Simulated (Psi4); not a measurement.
**C4H8O (SMILES C=COCC): HF/STO-3G**

Aim: the vertical singlet–triplet gap of C4H8O at HF/STO-3G, from 2 runs. The job is set up through a Python script.

The calculation is run with Psi4 1.11.

2 further runs of the same task are left out: 2 set aside as unsound or not needed.

## Step 1: The system as given

C4H8O has 13 atoms, charge 0, and is taken as a singlet. SMILES: `C=COCC`. The coordinates come from a PBE0-D4/def2-TZVP relaxation. This is one conformer, not always the lowest.

Bond lengths: C1–C2 1.330 Å, C2–O3 1.343 Å, O3–C4 1.415 Å, C4–C5 1.506 Å, C1–H6 1.081 Å, C1–H7 1.081 Å, C2–H8 1.085 Å, C4–H9 1.098 Å, C4–H10 1.097 Å, C5–H11 1.091 Å, C5–H12 1.092 Å, C5–H13 1.092 Å. Some angles: C1–C2–O3 128.2°, C2–O3–C4 116.8°, O3–C4–C5 108.2°, C1–C2–H8 121.6°, O3–C2–H8 110.2°, C2–C1–H6 118.6°, C2–C1–H7 123.6°, O3–C4–H9 109.3°, O3–C4–H10 109.3°, C5–C4–H9 111.2°.

## Step 2: Energy and gradient at HF/STO-3G

Input file c4h8o.xyz:

```xyz
13
C4H8O
C     -1.483900    -0.016700     1.648800
C     -0.811000    -1.000500     1.057900
O      0.079700    -0.912700     0.056400
C      0.349000     0.382600    -0.445700
C      1.365300     0.257100    -1.549500
H     -2.168100    -0.264800     2.447900
H     -1.385600     1.024600     1.375300
H     -0.934800    -2.035500     1.359300
H     -0.583600     0.829500    -0.813200
H      0.723000     1.016100     0.368600
H      2.290500    -0.184700    -1.175100
H      0.984800    -0.372200    -2.356100
H      1.595100     1.242500    -1.959900
```

Input file job.py:

```python
import psi4

psi4.set_memory(1600000000)
psi4.set_num_threads(1)
psi4.core.set_output_file('run.log', False)

with open('c4h8o.xyz') as f:
    atoms = ''.join(f.readlines()[2:])
geom = psi4.geometry('0 1\n' + atoms + 'symmetry c1')

options = {'basis': 'STO-3G', 'puream': True, 'e_convergence': 1e-09, 'd_convergence': 1e-08, 'scf_type': 'pk'}
psi4.set_options(options)

E = psi4.gradient('hf')
print('gradient / Eh bohr^-1')
print(E.np.round(6))
```

Launch:

```console
$ python job.py
```

run.log, shortened:

```text
[...]
  Running in c1 symmetry.
[...]
  Nuclear repulsion =  177.646947595350582
[...]
  Multiplicity = 1
[...]
  Nalpha       = 20
  Nbeta        = 20
[...]
    Number of basis functions: 33
[...]
   @RHF iter   1:  -228.03129956213621   -3.88292e+00   7.77896e-03 ADIIS/DIIS
[...]
   @RHF iter  11:  -228.07614209346985   -1.59162e-12   8.33397e-09 DIIS
[...]
    Orbital Energies [Eh]
    ---------------------
    Doubly Occupied:
       1A    -20.296396     2A    -11.107976     3A    -11.083768
       4A    -11.049019     5A    -10.987573     6A     -1.340978
       7A     -1.003239     8A     -0.946098     9A     -0.825516
      10A     -0.717086    11A     -0.630937    12A     -0.625511
      13A     -0.589639    14A     -0.520033    15A     -0.507489
      16A     -0.501741    17A     -0.462950    18A     -0.426757
      19A     -0.400911    20A     -0.265653
[...]
  @RHF Final Energy:  -228.07614209346985
   => Energetics <=
    Nuclear Repulsion Energy =            177.6469475953505821
    One-Electron Energy =                -662.8676402546963118
    Two-Electron Energy =                 257.1445505658758748
    Total Energy =                       -228.0761420934698549
[...]
 Multipole Moments:
 ------------------------------------------------------------------------------------
     Multipole            Electronic (a.u.)      Nuclear  (a.u.)        Total (a.u.)
 ------------------------------------------------------------------------------------
 L = 1.  Multiply by 2.5417464519 to convert [e a0] to [Debye]
 Dipole X            :         -0.9736413            1.0272151            0.0535738
 Dipole Y            :         -2.7032723            3.0330064            0.3297341
 Dipole Z            :          1.4993596           -1.6099315           -0.1105720
 Magnitude           :                                                    0.3518819
[...]
  -Total Gradient:
     Atom            X                  Y                   Z
    ------   -----------------  -----------------  -----------------
       1       -0.007616148772     0.020030568026     0.005216511672
       2        0.038482431534    -0.028041870068    -0.038321671197
       3       -0.031854641450     0.024920787781     0.031400349936
       4        0.021481474415    -0.015424175389    -0.021174022229
       5       -0.022390196615     0.000187563306     0.024718232684
       6       -0.001507158098    -0.003739783895     0.002319860344
       7        0.001234763607     0.004987419932    -0.002132556370
       8        0.001996811615     0.003396136962    -0.002719437977
       9       -0.002743918670    -0.003349325252     0.001886298146
      10       -0.001137521420    -0.003147698300     0.003318848854
      11        0.004687560721    -0.001879960787     0.001517929023
      12       -0.001607786933    -0.002806056770    -0.004192171306
[...]
```

Standard output:

```text
gradient / Eh bohr^-1
[[-0.007616  0.020031  0.005217]
 [ 0.038482 -0.028042 -0.038322]
 [-0.031855  0.024921  0.0314  ]
 [ 0.021481 -0.015424 -0.021174]
 [-0.02239   0.000188  0.024718]
 [-0.001507 -0.00374   0.00232 ]
 [ 0.001235  0.004987 -0.002133]
 [ 0.001997  0.003396 -0.002719]
 [-0.002744 -0.003349  0.001886]
 [-0.001138 -0.003148  0.003319]
 [ 0.004688 -0.00188   0.001518]
 [-0.001608 -0.002806 -0.004192]
 [ 0.000974  0.004866 -0.001838]]
```

Run time: 2.6 s. Hardware: 1 thread of Intel Xeon Platinum 8259CL at 2.50GHz (Skylake/Cascade Lake), shared host; peak memory 0.19 GiB.

## Step 3: The triplet

Input file job.py:

```python
import psi4

psi4.set_memory('1600 MB')
psi4.set_num_threads(1)
psi4.set_output_file('output.dat', False)

geom = psi4.geometry("""
0 3
C     -2.80416460    -0.03155843     3.11578043
C     -1.53256789    -1.89067099     1.99914127
O      0.15061117    -1.72475303     0.10658055
C      0.65951442     0.72300922    -0.84225093
C      2.58004308     0.48584859    -2.92813063
H     -4.09711521    -0.50039948     4.62586058
H     -2.61840452     1.93621339     2.59894034
H     -1.76651598    -3.84653753     2.56870472
H     -1.10284417     1.56752782    -1.53672528
H      1.36627199     1.92015072     0.69655305
H      4.32841769    -0.34903242    -2.22061717
H      1.86100229    -0.70335606    -4.45238372
H      3.01430214     2.34798471    -3.70367423
units au
symmetry c1
""")

psi4.set_options({
    'reference': 'uhf',
    'puream': True,
    'e_convergence': 1e-09,
    'd_convergence': 1e-08,
    'scf_type': 'pk',
    'maxiter': 200,
})

energy_value, wavefunction = psi4.gradient("hf/STO-3G", molecule=geom, return_wfn=True)
psi4.oeprop(wavefunction, "MULLIKEN_CHARGES", "LOWDIN_CHARGES", "QUADRUPOLE", title="HF")
print('gradient / Eh bohr^-1')
print(energy_value.np.round(6))
print(f'energy = {wavefunction.energy():.10f} Eh')
```

Launch:

```console
$ python job.py
```

output.dat, shortened:

```text
[...]
  Running in c1 symmetry.
[...]
  Nuclear repulsion =  177.646947632675449
[...]
  Multiplicity = 3
[...]
  Nalpha       = 21
  Nbeta        = 19
[...]
    Number of basis functions: 33
[...]
   @UHF iter   1:  -227.89133343056031   -3.74296e+00   6.68721e-03 ADIIS/DIIS
[...]
   @UHF iter  16:  -227.94132840334635   -2.84217e-13   2.86642e-09 DIIS
[...]
   @S^2 Observed:                2.018294054E+00
[...]
  @UHF Final Energy:  -227.94132840334635
   => Energetics <=
    Nuclear Repulsion Energy =            177.6469476326754489
    One-Electron Energy =                -662.8439134807788378
    Two-Electron Energy =                 257.2556374447570420
    Total Energy =                       -227.9413284033463469
  UHF NO Occupations:
  HONO-2 :   19  A 1.9956256
  HONO-1 :   20  A 1.0000000
[...]
  -Total Gradient:
     Atom            X                  Y                   Z
    ------   -----------------  -----------------  -----------------
       1        0.140581007381    -0.205352095985    -0.123456204026
       2       -0.107522152752     0.217458280039     0.084956939105
       3       -0.031664831082     0.017668194927     0.032274112095
       4        0.020380450478    -0.017769073010    -0.019604683133
       5       -0.022403542755    -0.000816114358     0.024888989064
       6       -0.000902884316    -0.004710176818     0.001719035132
       7        0.002318496863     0.003914163009    -0.003187931478
       8        0.001335572988    -0.003682305943    -0.000895758221
       9       -0.004004926096    -0.003623483528     0.003076292062
      10       -0.002154040079    -0.003391692327     0.004741964946
      11        0.004774938282    -0.001830528937     0.001438401238
      12       -0.001544283449    -0.002760092074    -0.004294446660
[...]
```

On the terminal:

```text
gradient / Eh bohr^-1
[[ 0.140581 -0.205352 -0.123456]
 [-0.107522  0.217458  0.084957]
 [-0.031665  0.017668  0.032274]
 [ 0.02038  -0.017769 -0.019605]
 [-0.022404 -0.000816  0.024889]
 [-0.000903 -0.00471   0.001719]
 [ 0.002318  0.003914 -0.003188]
 [ 0.001336 -0.003682 -0.000896]
 [-0.004005 -0.003623  0.003076]
 [-0.002154 -0.003392  0.004742]
 [ 0.004775 -0.001831  0.001438]
 [-0.001544 -0.00276  -0.004294]
 [ 0.000806  0.004895 -0.001657]]
energy = -227.9413284033 Eh
```

Run time: 2.7 s. Hardware: 1 thread of Intel Xeon Platinum 8259CL at 2.50GHz (Skylake/Cascade Lake), shared host; peak memory 0.18 GiB.

## Step 4: What came out

At HF/STO-3G:

```
                                        quantity          value
                           singlet: total energy  -228.07614 Eh
                          singlet: dipole moment         0.89 D
                            singlet: HOMO energy       -7.23 eV
                            singlet: LUMO energy        9.21 eV
                          singlet: HOMO–LUMO gap       16.44 eV
               singlet: largest force on an atom     3.143 eV/Å
                           triplet: total energy  -227.94133 Eh
                          triplet: dipole moment         1.32 D
     triplet: HOMO energy (highest over α and β)       -3.93 eV
      triplet: LUMO energy (lowest over α and β)        5.38 eV
                                   triplet: ⟨S²⟩          2.018
               triplet: largest force on an atom    14.285 eV/Å
vertical energy of the triplet above the singlet       3.668 eV
```

In words: At this shape the triplet lies 3.67 eV (85 kcal/mol) above the singlet. The largest force (singlet) is 3.14 eV/Å: the shape isn't a stationary point for this species at this level. In a minimal basis such a difference can be off by several eV, whatever the method. Mulliken charges (triplet) run from -0.24 on O3 to +0.07 on H12; they depend strongly on the basis.
